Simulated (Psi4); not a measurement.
# MgCl2 (SMILES [Cl][Mg][Cl]) at PBE/6-31+G(d,p) (spherical functions, sweep point 5)

Aim: the vertical ionisation energy of MgCl2 at PBE/6-31+G** (spherical functions, sweep point 5), from 2 runs. The job is set up through a Python script.

The results are computed with Psi4 1.11.

8 further runs of the same task are left out: 6 that didn't finish, 2 set aside as unsound or not needed.

### 1 Starting point

MgCl2 has 3 atoms, charge 0, and is taken as a singlet. SMILES: `[Cl][Mg][Cl]`. Geometry: a GFN2-xTB relaxation, a rough one for these elements and not checked as a minimum.

Bond lengths: Mg1–Cl2 2.121 Å, Mg1–Cl3 2.119 Å. Angles: Cl2–Mg1–Cl3 178.9°.

### 2 A single-point energy at PBE/6-31+G(d,p) (spherical functions, sweep point 5)

calc.py

```python
import psi4

psi4.set_memory(1600000000)
psi4.set_num_threads(1)
psi4.core.set_output_file('run.log', False)

molecule = psi4.geometry("""
Mg    -0.012090    -0.006970    -0.000690
Cl    -0.010090    -0.016320     2.119970
Cl     0.022170     0.023290    -2.119290
symmetry c1
""")

psi4.set_options({
    'basis': '6-31+G**',
    'puream': True,
    'scf_type': 'pk',
    'dft_radial_points': 99,
    'dft_spherical_points': 590,
})

e_tot, wfn = psi4.energy("pbe", molecule=molecule, return_wfn=True)
print('E =', round(e_tot, 9))
```

Started as:

```
$ python calc.py
```

run.log:

```text
[...]
  Running in c1 symmetry.
[...]
  Nuclear repulsion =  137.919675666028382
[...]
  Multiplicity = 1
[...]
  Nalpha       = 23
  Nbeta        = 23
[...]
    Number of basis functions: 66
[...]
   @RKS iter   1: -1119.92783072802536   -2.19900e-01   6.99854e-03 DIIS/ADIIS
[...]
   @RKS iter   7: -1120.06706610755850   -2.27226e-08   8.99258e-07 DIIS
[...]
    Orbital Energies [Eh]
    ---------------------
    Doubly Occupied:
       1A   -100.641872     2A   -100.641787     3A    -46.282771
       4A     -9.156480     5A     -9.156353     6A     -6.976467
       7A     -6.976357     8A     -6.972984     9A     -6.972984
      10A     -6.972875    11A     -6.972875    12A     -2.997274
      13A     -1.789949    14A     -1.789949    15A     -1.786183
      16A     -0.726863    17A     -0.722206    18A     -0.341964
      19A     -0.315456    20A     -0.288950    21A     -0.288949
      22A     -0.284759    23A     -0.284758
[...]
  @RKS Final Energy: -1120.06706610755850
   => Energetics <=
    Nuclear Repulsion Energy =            137.9196756660283825
    One-Electron Energy =               -1825.9091447568544027
    Two-Electron Energy =                 640.5228313167604028
    DFT Exchange-Correlation Energy =     -72.6004283334928004
    Empirical Dispersion Energy =           0.0000000000000000
    VV10 Nonlocal Energy =                  0.0000000000000000
    Total Energy =                      -1120.0670661075585031
[...]
 Multipole Moments:
 ------------------------------------------------------------------------------------
     Multipole            Electronic (a.u.)      Nuclear  (a.u.)        Total (a.u.)
 ------------------------------------------------------------------------------------
 L = 1.  Multiply by 2.5417464519 to convert [e a0] to [Debye]
 Dipole X            :          0.0293128            0.0100054            0.0393181
 Dipole Y            :         -0.0024000           -0.0004924           -0.0028924
 Dipole Z            :          0.0000000           -0.0000000            0.0000000
 Magnitude           :                                                    0.0394244
[...]
```

The script printed:

```text
E = -1120.067066108
```

It took 6.3 s on 1 thread of Intel Xeon Platinum 8259CL at 2.50GHz (Skylake/Cascade Lake), shared host; peak memory 0.5 GiB.

### 3 The doublet cation at the same level

cl2mg.py

```python
import psi4

psi4.set_memory('1600 MB')
psi4.set_num_threads(1)
psi4.core.set_output_file('run.log', False)

geom = psi4.geometry("""
1 2
Mg    -0.012090    -0.006970    -0.000690
Cl    -0.010090    -0.016320     2.119970
Cl     0.022170     0.023290    -2.119290
symmetry c1
""")

psi4.set_options({
    'basis': '6-31+G**',
    'reference': 'uks',
    'puream': True,
    'scf_type': 'pk',
    'dft_radial_points': 99,
    'dft_spherical_points': 590,
    'maxiter': 150,
    'level_shift': 0.3,
    'level_shift_cutoff': 1e-09,
    'd_convergence': 1e-06,
})

result, w = psi4.energy('pbe', molecule=geom, return_wfn=True)
print('E =', round(result, 9))
```

Started as:

```
$ python cl2mg.py
```

run.log:

```text
[...]
  Running in c1 symmetry.
[...]
  Nuclear repulsion =  137.919675666028382
[...]
  Multiplicity = 2
[...]
  Nalpha       = 23
  Nbeta        = 22
[...]
    Number of basis functions: 66
[...]
   @UKS iter   1: -1119.62422650029362    8.37039e-02   4.09714e-03 DIIS/ADIIS/SHIFT
[...]
   @UKS iter  25: -1119.66870453298543   -7.07814e-10   9.49642e-07 DIIS/SHIFT
[...]
   @S^2 Observed:                7.516529127E-01
[...]
    Orbital Energies [Eh]
    ---------------------
    Alpha Occupied:
       1A   -100.904532     2A   -100.904361     3A    -46.518849
       4A     -9.417824     5A     -9.417669     6A     -7.242547
       7A     -7.242383     8A     -7.235036     9A     -7.234893
      10A     -7.230882    11A     -7.230747    12A     -3.231694
      13A     -2.024167    14A     -2.023471    15A     -2.021572
      16A     -0.983076    17A     -0.978672    18A     -0.578846
      19A     -0.554800    20A     -0.549808    21A     -0.547742
      22A     -0.523308    23A     -0.520702
    Alpha Virtual:
      24A      0.011124    25A      0.074565    26A      0.080993
[...]
  @UKS Final Energy: -1119.66870453298543
   => Energetics <=
    Nuclear Repulsion Energy =            137.9196756660283825
    One-Electron Energy =               -1814.4476030061553047
    Two-Electron Energy =                 629.1594901737530563
    DFT Exchange-Correlation Energy =     -72.3002673666114504
    Empirical Dispersion Energy =           0.0000000000000000
    VV10 Nonlocal Energy =                  0.0000000000000000
    Total Energy =                      -1119.6687045329854300
[...]
 Multipole Moments:
 ------------------------------------------------------------------------------------
     Multipole            Electronic (a.u.)      Nuclear  (a.u.)        Total (a.u.)
 ------------------------------------------------------------------------------------
 L = 1.  Multiply by 2.5417464519 to convert [e a0] to [Debye]
 Dipole X            :          0.0280132            0.0100054            0.0380186
 Dipole Y            :          0.0021291           -0.0004924            0.0016367
 Dipole Z            :          0.0000000           -0.0000000            0.0000000
 Magnitude           :                                                    0.0380538
[...]
```

On the terminal:

```text
E = -1119.668704533
```

Run time: 18 s. Hardware: 1 thread of Intel Xeon Platinum 8259CL at 2.50GHz (Skylake/Cascade Lake), shared host; peak memory 0.5 GiB.

### 4 Results

At PBE/6-31+G** (spherical functions, sweep point 5):

| quantity | value |
| --- | --- |
| singlet MgCl2: total energy | -1120.06707 Eh |
| singlet MgCl2: dipole moment | 0.10 D |
| singlet MgCl2: HOMO energy | -7.75 eV |
| singlet MgCl2: LUMO energy | -2.46 eV |
| singlet MgCl2: HOMO–LUMO gap | 5.29 eV |
| doublet cation: total energy | -1119.66870 Eh |
| doublet cation: HOMO energy (highest over α and β) | -13.96 eV |
| doublet cation: ⟨S²⟩ | 0.752 |
| vertical ionisation energy (to the doublet cation) | 10.840 eV |

The vertical ionisation energy comes to 10.84 eV (250 kcal/mol). −ε(HOMO) before ionisation, 7.75 eV, is 3.09 eV below this ionisation energy.
